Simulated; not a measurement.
Nudged elastic band run: CH$_{7}$FSi

The input (input.yaml):

```yaml
crystal:
  periodic: [false, false, false]
  atoms:
    - { symbol: Si, position_ang: [0.255659, -0.030648, 0.216431] }
    - { symbol: C, position_ang: [0.347461, -0.128689, 2.095205] }
    - { symbol: H, position_ang: [-0.665961, -0.198863, 2.502063] }
    - { symbol: H, position_ang: [0.913946, -1.008108, 2.419415] }
    - { symbol: H, position_ang: [0.830164, 0.759786, 2.516796] }
    - { symbol: H, position_ang: [1.593561, 0.191122, -0.398769] }
    - { symbol: H, position_ang: [-0.603223, 1.126459, -0.196492] }
    - { symbol: H, position_ang: [-0.339657, -1.258506, -0.371637] }
    - { symbol: F, position_ang: [-2.856488, 0.21518, 1.28299] }
    - { symbol: H, position_ang: [-2.464661, 0.884565, 0.757199] }
basis:
  gaussian: { orbitals: "6-31G*" }
hamiltonian:
  xc: b3lyp
neb:
  order_check: false
  images: 9
  f_tol: 0.05
  max_iterations: 60
  final_atoms:
    - { symbol: Si, position_ang: [-0.47996224, 0.22736351, -1.22448658] }
    - { symbol: C, position_ang: [-0.10004133, -0.12628014, 3.36251089] }
    - { symbol: H, position_ang: [-0.87584569, -0.2923564, 4.11506674] }
    - { symbol: H, position_ang: [0.4689569, -1.04959758, 3.22039546] }
    - { symbol: H, position_ang: [0.57301602, 0.66498854, 3.70429114] }
    - { symbol: H, position_ang: [0.88634642, 0.80247628, -1.15018476] }
    - { symbol: H, position_ang: [-1.17749357, 0.7432354, -2.42904051] }
    - { symbol: H, position_ang: [-0.40544208, -1.2539025, -1.28265833] }
    - { symbol: F, position_ang: [-1.31416008, 0.66679444, 0.08858688] }
    - { symbol: H, position_ang: [-0.56457336, 0.16957644, 2.41872007] }
  initial_path:
    images:
      - { positions_ang: [[0.255659, -0.030648, 0.216431], [0.347461, -0.128689, 2.095205], [-0.665961, -0.198863, 2.502063], [0.913946, -1.008108, 2.419415], [0.830164, 0.759786, 2.516796], [1.593561, 0.191122, -0.398769], [-0.603223, 1.126459, -0.196492], [-0.339657, -1.258506, -0.371637], [-2.856488, 0.21518, 1.28299], [-2.464661, 0.884565, 0.757199]] }
      - { positions_ang: [[0.19840509, -0.01724851, 0.17129952], [0.28419664, -0.11130836, 2.11787173], [-0.72474638, -0.23066641, 2.52082419], [0.89191676, -0.96049459, 2.44198023], [0.72021566, 0.80051743, 2.53501419], [1.54126878, 0.16195123, -0.42572408], [-0.62723694, 1.15080624, -0.24398053], [-0.41968774, -1.23342205, -0.40078379], [-2.64016041, 0.24241636, 1.15579957], [-2.21337045, 0.74974666, 0.95089996]] }
      - { positions_ang: [[0.14115118, -0.00384901, 0.12616805], [0.22093228, -0.09392772, 2.14053847], [-0.78353177, -0.26246982, 2.53958538], [0.86988752, -0.91288117, 2.46454545], [0.61026731, 0.84124885, 2.55323238], [1.48897656, 0.13278046, -0.45267916], [-0.65125087, 1.17515347, -0.29146906], [-0.49971848, -1.20833811, -0.42993058], [-2.42383282, 0.26965273, 1.02860914], [-1.96207991, 0.61492833, 1.14460093]] }
      - { positions_ang: [[0.08389727, 0.00955048, 0.08103657], [0.15766791, -0.07654708, 2.1632052], [-0.84231715, -0.29427323, 2.55834657], [0.84785828, -0.86526776, 2.48711068], [0.50031897, 0.88198028, 2.57145057], [1.43668434, 0.10360969, -0.47963424], [-0.67526481, 1.19950071, -0.33895759], [-0.57974922, -1.18325416, -0.45907737], [-2.20750522, 0.29688909, 0.90141872], [-1.71078936, 0.48010999, 1.33830189]] }
      - { positions_ang: [[0.02664336, 0.02294997, 0.03590509], [0.09440355, -0.05916645, 2.18587194], [-0.90110254, -0.32607664, 2.57710776], [0.82582904, -0.81765435, 2.5096759], [0.39037063, 0.92271171, 2.58966877], [1.38439211, 0.07443892, -0.50658931], [-0.69927875, 1.22384795, -0.38644612], [-0.65977996, -1.15817022, -0.48822416], [-1.99117763, 0.32412545, 0.77422829], [-1.45949882, 0.34529166, 1.53200285]] }
      - { positions_ang: [[-0.03061055, 0.03634947, -0.00922639], [0.03113919, -0.04178581, 2.20853867], [-0.95988792, -0.35788005, 2.59586895], [0.80379979, -0.77004093, 2.53224113], [0.28042229, 0.96344313, 2.60788696], [1.33209989, 0.04526815, -0.53354439], [-0.72329269, 1.24819518, -0.43393465], [-0.7398107, -1.13308627, -0.51737095], [-1.77485004, 0.35136182, 0.64703786], [-1.20820827, 0.21047332, 1.72570381]] }
      - { positions_ang: [[-0.12048089, 0.07455227, -0.25227842], [0.00490308, -0.05868467, 2.43933312], [-0.94307947, -0.34477532, 2.89970851], [0.73683122, -0.82595226, 2.66987199], [0.33894103, 0.90375222, 2.82716779], [1.2429492, 0.19670977, -0.65687247], [-0.81413286, 1.14720323, -0.83295583], [-0.67293697, -1.15724952, -0.67042842], [-1.68271205, 0.41444834, 0.53534767], [-1.07948129, 0.20229395, 1.86430706]] }
      - { positions_ang: [[-0.21035123, 0.11275508, -0.49533046], [-0.02133302, -0.07558354, 2.67012756], [-0.92627103, -0.33167059, 3.20354807], [0.66986264, -0.88186359, 2.80750286], [0.39745978, 0.8440613, 3.04644863], [1.15379851, 0.3481514, -0.78020054], [-0.90497304, 1.04621127, -1.231977], [-0.60606325, -1.18141276, -0.8234859], [-1.59057405, 0.47753487, 0.42365747], [-0.95075431, 0.19411457, 2.00291032]] }
      - { positions_ang: [[-0.30022156, 0.15095789, -0.7383825], [-0.04756913, -0.09248241, 2.900922], [-0.90946258, -0.31856586, 3.50738763], [0.60289406, -0.93777492, 2.94513372], [0.45597852, 0.78437038, 3.26572947], [1.06464781, 0.49959302, -0.90352861], [-0.99581322, 0.94521931, -1.63099817], [-0.53918953, -1.20557601, -0.97654338], [-1.49843606, 0.54062139, 0.31196727], [-0.82202733, 0.18593519, 2.14151357]] }
      - { positions_ang: [[-0.3900919, 0.1891607, -0.98143454], [-0.07380523, -0.10938127, 3.13171645], [-0.89265413, -0.30546113, 3.81122719], [0.53592548, -0.99368625, 3.08276459], [0.51449727, 0.72467946, 3.4850103], [0.97549712, 0.65103465, -1.02685668], [-1.08665339, 0.84422736, -2.03001934], [-0.4723158, -1.22973925, -1.12960085], [-1.40629807, 0.60370792, 0.20027708], [-0.69330035, 0.17775582, 2.28011682]] }
      - { positions_ang: [[-0.47996224, 0.22736351, -1.22448658], [-0.10004133, -0.12628014, 3.36251089], [-0.87584569, -0.2923564, 4.11506674], [0.4689569, -1.04959758, 3.22039546], [0.57301602, 0.66498854, 3.70429114], [0.88634642, 0.80247628, -1.15018476], [-1.17749357, 0.7432354, -2.42904051], [-0.40544208, -1.2539025, -1.28265833], [-1.31416008, 0.66679444, 0.08858688], [-0.56457336, 0.16957644, 2.41872007]] }
```

Command:

```bash
$ dft run input.yaml --threads 1 --pin off --max-ram 2048MiB --backend cpu --events-out ev --progress --plain --runs-dir out
```

Output, in part (warnings, iteration lines, the closing report on the highest movable image, with atoms numbered from 0):

```
NEB end point (image 0): max|allowed force component| = 1.080e-3 eV/Å (the criterion of neb.relax_end_points is 1.000e-2)
NEB end point (image 10): max|allowed force component| = 1.643e-3 eV/Å (the criterion of neb.relax_end_points is 1.000e-2)
NEB iter   1: max|band force component| = 6.614e1 eV/Å  barrier→ = 9.4213 eV  barrier← = 11.1088 eV  Δτ_max = 0.2000 Å  (248 SCF iters)
NEB iter   2: max|band force component| = 3.511e0 eV/Å  barrier→ = 2.2572 eV  barrier← = 3.9447 eV  Δτ_max = 0.2000 Å  (238 SCF iters)
NEB iter   3: max|band force component| = 2.264e0 eV/Å  barrier→ = 1.9787 eV  barrier← = 3.6662 eV  Δτ_max = 0.2000 Å  (223 SCF iters)
NEB iter   4: max|band force component| = 6.371e1 eV/Å  barrier→ = 9.5573 eV  barrier← = 11.2448 eV  Δτ_max = 0.1003 Å  (225 SCF iters)
NEB iter   5: max|band force component| = 3.664e1 eV/Å  barrier→ = 5.0160 eV  barrier← = 6.7035 eV  Δτ_max = 0.2000 Å  (211 SCF iters)
NEB iter   6: max|band force component| = 1.663e1 eV/Å  barrier→ = 1.6022 eV  barrier← = 3.2897 eV  Δτ_max = 0.1775 Å  (220 SCF iters)
NEB iter   7: max|band force component| = 7.187e0 eV/Å  barrier→ = 1.1166 eV  barrier← = 2.8041 eV  Δτ_max = 0.2000 Å  (216 SCF iters)
NEB iter   8: max|band force component| = 2.625e0 eV/Å  barrier→ = 1.0644 eV  barrier← = 2.7519 eV  Δτ_max = 0.2000 Å  (214 SCF iters)
NEB iter   9: max|band force component| = 1.922e0 eV/Å  barrier→ = 1.5125 eV  barrier← = 3.2000 eV  Δτ_max = 0.2000 Å  (215 SCF iters)
NEB iter  10: max|band force component| = 1.177e0 eV/Å  barrier→ = 1.6887 eV  barrier← = 3.3762 eV  Δτ_max = 0.2000 Å  (213 SCF iters)
NEB iter  11: max|band force component| = 3.825e0 eV/Å  barrier→ = 1.7425 eV  barrier← = 3.4300 eV  Δτ_max = 0.1011 Å  (205 SCF iters)
NEB iter  12: max|band force component| = 8.014e-1 eV/Å  barrier→ = 1.7403 eV  barrier← = 3.4278 eV  Δτ_max = 0.1900 Å  (200 SCF iters)
NEB iter  13: max|band force component| = 5.522e-1 eV/Å  barrier→ = 1.7521 eV  barrier← = 3.4396 eV  Δτ_max = 0.1842 Å  (212 SCF iters)
NEB iter  14: max|band force component| = 5.921e-1 eV/Å  barrier→ = 1.7249 eV  barrier← = 3.4124 eV  CI = image 4  Δτ_max = 0.1427 Å  (205 SCF iters)
NEB iter  15: max|band force component| = 2.207e-1 eV/Å  barrier→ = 1.6907 eV  barrier← = 3.3782 eV  CI = image 4  Δτ_max = 0.1413 Å  (205 SCF iters)
NEB iter  16: max|band force component| = 2.933e-1 eV/Å  barrier→ = 1.6645 eV  barrier← = 3.3520 eV  CI = image 4  Δτ_max = 0.0710 Å  (202 SCF iters)
NEB iter  17: max|band force component| = 2.274e-1 eV/Å  barrier→ = 1.6527 eV  barrier← = 3.3402 eV  CI = image 4  Δτ_max = 0.0711 Å  (203 SCF iters)
NEB iter  18: max|band force component| = 1.845e-1 eV/Å  barrier→ = 1.6372 eV  barrier← = 3.3247 eV  CI = image 4  Δτ_max = 0.0711 Å  (201 SCF iters)
NEB iter  19: max|band force component| = 1.298e-1 eV/Å  barrier→ = 1.6228 eV  barrier← = 3.3103 eV  CI = image 4  Δτ_max = 0.1423 Å  (201 SCF iters)
NEB iter  20: max|band force component| = 1.218e-1 eV/Å  barrier→ = 1.6005 eV  barrier← = 3.2880 eV  CI = image 4  Δτ_max = 0.1420 Å  (201 SCF iters)
NEB iter  21: max|band force component| = 1.482e-1 eV/Å  barrier→ = 1.5847 eV  barrier← = 3.2722 eV  CI = image 4  Δτ_max = 0.1421 Å  (201 SCF iters)
NEB iter  22: max|band force component| = 1.502e-1 eV/Å  barrier→ = 1.5759 eV  barrier← = 3.2634 eV  CI = image 4  Δτ_max = 0.1399 Å  (199 SCF iters)
NEB iter  23: max|band force component| = 1.174e-1 eV/Å  barrier→ = 1.5733 eV  barrier← = 3.2608 eV  CI = image 4  Δτ_max = 0.1400 Å  (197 SCF iters)
NEB iter  24: max|band force component| = 9.041e-2 eV/Å  barrier→ = 1.5725 eV  barrier← = 3.2600 eV  CI = image 4  Δτ_max = 0.1398 Å  (203 SCF iters)
NEB iter  25: max|band force component| = 6.396e-2 eV/Å  barrier→ = 1.5720 eV  barrier← = 3.2595 eV  CI = image 4  Δτ_max = 0.0675 Å  (197 SCF iters)
NEB iter  26: max|band force component| = 6.269e-2 eV/Å  barrier→ = 1.5719 eV  barrier← = 3.2594 eV  CI = image 4  Δτ_max = 0.0456 Å  (184 SCF iters)
NEB iter  27: max|band force component| = 4.166e-2 eV/Å  barrier→ = 1.5719 eV  barrier← = 3.2594 eV  CI = image 4  Δτ_max = 0.0000 Å  (386 SCF iters)
Total energy: -11743.91136423 eV, -431.5807823265 hartree
Atom 0 at    -0.246557     0.104922     0.035437 Å, force     0.002709    -0.002162    -0.008323 eV/Å
Atom 1 at    -0.036286    -0.001175     2.177944 Å, force    -0.004344    -0.003646     0.009080 eV/Å
Atom 2 at    -0.698431    -0.032605     3.061370 Å, force     0.001290     0.000274     0.000525 eV/Å
Atom 3 at     0.565947    -0.911278     2.220049 Å, force     0.000650     0.001524    -0.001217 eV/Å
Atom 4 at     0.596864     0.879195     2.306471 Å, force     0.000312     0.001924    -0.000885 eV/Å
Atom 5 at     1.255889     0.083517     0.030924 Å, force    -0.001701    -0.000169     0.000612 eV/Å
Atom 6 at    -0.533376     1.413435    -0.599802 Å, force    -0.000802     0.000520     0.000912 eV/Å
Atom 7 at    -0.570251    -1.129504    -0.719184 Å, force    -0.000074     0.000409    -0.000002 eV/Å
Atom 8 at    -2.070131     0.098821     0.729236 Å, force    -0.002564     0.001718    -0.001476 eV/Å
Atom 9 at    -1.252869     0.046970     1.580757 Å, force     0.004524    -0.000393     0.000773 eV/Å
Dipole moment:     0.201710    -0.019122     0.340348 e Å
```

The run converged. Neighbouring images differ by up to 1.9 eV, so the band resolves the path poorly. A vibrational analysis at the climbing image gives one clearly imaginary mode, 1121i cm⁻¹: a first-order saddle point. The orbitals stay closed-shell, which can raise the energy where a bond breaks towards radicals; this wasn't checked here.

Final band (atoms are numbered from 1 in the order of the input):

```tsv
image	path coordinate (Å)	energy (kcal/mol)	Si1–C2 (Å)	F9–H10 (Å)	Si1–F9 (Å)
0	0.00	0.0	1.88	0.94	3.30
1	0.76	1.0	1.89	0.93	3.26
2	1.51	3.9	1.91	0.94	3.02
3	2.27	13.1	1.96	0.95	2.48
4	3.03	36.2	2.16	1.18	1.95
5	3.91	-6.4	2.72	1.66	1.67
6	4.80	-32.1	3.26	1.96	1.62
7	5.68	-38.1	3.80	2.37	1.62
8	6.56	-38.7	4.09	2.50	1.62
9	7.44	-38.8	4.28	2.50	1.62
10	8.33	-38.9	4.62	2.50	1.62
```

Time of the run: 8.5 min on 1 thread of Arm Neoverse V2, with other jobs on the host, peak memory 0.12 GiB.
